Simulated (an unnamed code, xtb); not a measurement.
**C4H12N+: which of two isomers lies lower**

We compare I, `CC(C)(C)[NH3+]`, a singlet, with II, `CC[NH2+]CC`, a singlet. Both are isolated ions in the gas phase, relaxed with PBE0-D3(BJ)/def2-SVP; each stands in its lowest conformer found.

Problem. Estimate E(II) − E(I) at the level CCSD(T)/def2-SVP + ΔMP2/def2-TZVPP.

Solution. Calculated at CCSD(T)/def2-SVP + ΔMP2/def2-TZVPP: E(II) − E(I) = +0.248 eV, so structure I lies lower.

The same difference at several levels:

```json
{"level": "GFN2-xTB", "geometry": "GFN2-xTB", "E(II) − E(I) (eV)": "+0.092", "departure from the last row (eV)": "−0.156", "job, with rough time for the two": "optimisation"}
{"level": "HF/STO-3G", "geometry": "GFN2-xTB", "E(II) − E(I) (eV)": "−0.035", "departure from the last row (eV)": "−0.283", "job, with rough time for the two": "single point, 0.56 s"}
{"level": "r2SCAN-D4/def2-SVP", "geometry": "GFN2-xTB", "E(II) − E(I) (eV)": "+0.267", "departure from the last row (eV)": "+0.019", "job, with rough time for the two": "single point, 4.6 s"}
{"level": "PBE0-D3(BJ)/def2-SVP", "geometry": "PBE0-D3(BJ)/def2-SVP", "E(II) − E(I) (eV)": "+0.221", "departure from the last row (eV)": "−0.027", "job, with rough time for the two": "optimisation, 38 s"}
{"level": "HF/def2-SVP", "geometry": "PBE0-D3(BJ)/def2-SVP", "E(II) − E(I) (eV)": "+0.081", "departure from the last row (eV)": "−0.167", "job, with rough time for the two": "part of the CCSD(T) run"}
{"level": "MP2/def2-SVP", "geometry": "PBE0-D3(BJ)/def2-SVP", "E(II) − E(I) (eV)": "+0.310", "departure from the last row (eV)": "+0.062", "job, with rough time for the two": "part of the CCSD(T) run"}
{"level": "CCSD(T)/def2-SVP", "geometry": "PBE0-D3(BJ)/def2-SVP", "E(II) − E(I) (eV)": "+0.258", "departure from the last row (eV)": "+0.010", "job, with rough time for the two": "single point"}
{"level": "CCSD(T)/def2-SVP + ΔMP2/def2-TZVPP", "geometry": "PBE0-D3(BJ)/def2-SVP", "E(II) − E(I) (eV)": "+0.248", "departure from the last row (eV)": "", "job, with rough time for the two": "single point, 53 s"}
```

As drawn, II has 1 C–N, 1 C–H in place of 1 C–C, 1 N–H.

HF/STO-3G puts the two in the other order. The largest departure from CCSD(T)/def2-SVP + ΔMP2/def2-TZVPP is that of HF/STO-3G, 0.283 eV. The last row adds to CCSD(T) the change of the MP2 difference between the two basis sets, here −0.010 eV.

With harmonic frequencies from PBE0-D3(BJ)/def2-SVP (ideal gas, rigid rotor, one conformer each, 298.15 K, 1 atm): the zero-point term adds +0.046 eV; ΔH is +0.297 and ΔG +0.281 eV.

The correlated steps freeze 5 core orbitals. Codes used: unnamed code, xtb 6.7.1; the last row on 2 threads of Intel(R) Xeon(R) Platinum 8488C (Sapphire Rapids) on a shared host.
